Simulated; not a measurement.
input.yaml

```yaml
crystal:
  periodic: [false, false, false]
  atoms:
    - { symbol: B, position_ang: [0.0, 0.0, 0.0] }
    - { symbol: Cl, position_ang: [0.0, 0.0, 2.21] }
    - { symbol: H, position_ang: [1.0305, 0.0, -0.595] }
    - { symbol: H, position_ang: [-1.0305, 0.0, -0.595] }
    - { symbol: P, position_ang: [0.0924, -2.0952, 0.6969] }
    - { symbol: H, position_ang: [-0.6759, -2.9172, -0.1694] }
    - { symbol: H, position_ang: [1.442, -2.5368, 0.6936] }
    - { symbol: H, position_ang: [0.0567, -1.2871, 1.8353] }
basis:
  gaussian: { orbitals: "6-31G*" }
hamiltonian:
  xc: pbe
  dispersion: d4
relax:
  f_tol: 0.15
  max_steps: 25
  restrain:
    - { distance: [0, 4], at: 3.11, k: 30.0 }
    - { distance: [7, 1], at: 2.57, k: 30.0 }
    - { distance: [0, 1], at: 1.86, k: 30.0 }
    - { distance: [7, 4], at: 1.42, k: 30.0 }
```

Command:

```bash
$ dft run input.yaml --threads 1 --pin off --max-ram 2048MiB --backend cpu --events-out ev --progress --plain --runs-dir out
```

Hardware: 1 thread of Arm Neoverse V1 (shared host).

Q: Roughly how long does this run take, and how much memory?

A: 26 s, with a peak of 0.12 GiB, for 12 ionic steps.
